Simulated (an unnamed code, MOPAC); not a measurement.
One group Y is varied and pulled off as a radical: adamantane-like cage (HGe)3(YGe)O6. All species are isolated molecules in the gas phase. Each species was relaxed from one start; no search for lower structures was made at this level. Strings in code marks are SMILES.

Quantity: electronic energy of homolysis of the metal–ligand bond (relaxed doublet parts, no counterpoise, zero-point or spin–orbit term), in kcal/mol. Semi-empirical values (MOPAC) are differences of heats of formation. In def2-SVP and cc-pVDZ the basis set superposition error makes bonds too strong.

Level 1: CAM-B3LYP-D3(BJ)/def2-SVP // PBE0-D3(BJ)/def2-SVP (unnamed code)
Level 2: PBE-D3(BJ)/def2-SVP // PBE0-D3(BJ)/def2-SVP (unnamed code)
Level 3: AM1 // PBE0-D3(BJ)/def2-SVP (MOPAC)
Level 4: PM6 // PBE0-D3(BJ)/def2-SVP (MOPAC)

```json
[
 {"species": "n-butyl: adamantane-like cage (HGe)3(n-butylGe)O6", "level 1": "87.8", "level 2": "85.2", "level 3": "[?]", "level 4": "57.0"},
 {"species": "cyclopentyl: adamantane-like cage (HGe)3(cyclopentylGe)O6", "level 1": "82.9", "level 2": "79.8", "level 3": "[?]", "level 4": "52.7"},
 {"species": "trifluoromethyl: adamantane-like cage (HGe)3(trifluoromethylGe)O6", "level 1": "79.0", "level 2": "76.2", "level 3": "[?]", "level 4": "59.5"},
 {"species": "isopropyl: adamantane-like cage (HGe)3(isopropylGe)O6", "level 1": "[?]", "level 2": "[?]", "level 3": "[?]", "level 4": "52.0"},
 {"species": "but-3-enyl: adamantane-like cage (HGe)3(but-3-enylGe)O6", "level 1": "88.2", "level 2": "85.5", "level 3": "41.9", "level 4": "[?]"},
 {"species": "ethyl: adamantane-like cage (HGe)3(ethylGe)O6", "level 1": "87.3", "level 2": "84.8", "level 3": "41.5", "level 4": "57.5"},
 {"species": "vinyl: adamantane-like cage (HGe)3(vinylGe)O6", "level 1": "97.2", "level 2": "93.8", "level 3": "[?]", "level 4": "73.4"},
 {"species": "2,2,2-trifluoroethyl: adamantane-like cage (HGe)3(2,2,2-trifluoroethylGe)O6", "level 1": "89.2", "level 2": "86.3", "level 3": "43.3", "level 4": "60.9"}
]
```

Problem. What belongs in the gaps?

Solution. 
- n-butyl: adamantane-like cage (HGe)3(n-butylGe)O6, level 3: 40.7
- cyclopentyl: adamantane-like cage (HGe)3(cyclopentylGe)O6, level 3: 36.7
- trifluoromethyl: adamantane-like cage (HGe)3(trifluoromethylGe)O6, level 3: 21.2
- isopropyl: adamantane-like cage (HGe)3(isopropylGe)O6, level 1: 83.9
- isopropyl: adamantane-like cage (HGe)3(isopropylGe)O6, level 2: 81.0
- isopropyl: adamantane-like cage (HGe)3(isopropylGe)O6, level 3: 37.0
- but-3-enyl: adamantane-like cage (HGe)3(but-3-enylGe)O6, level 4: 57.9
- vinyl: adamantane-like cage (HGe)3(vinylGe)O6, level 3: 57.7
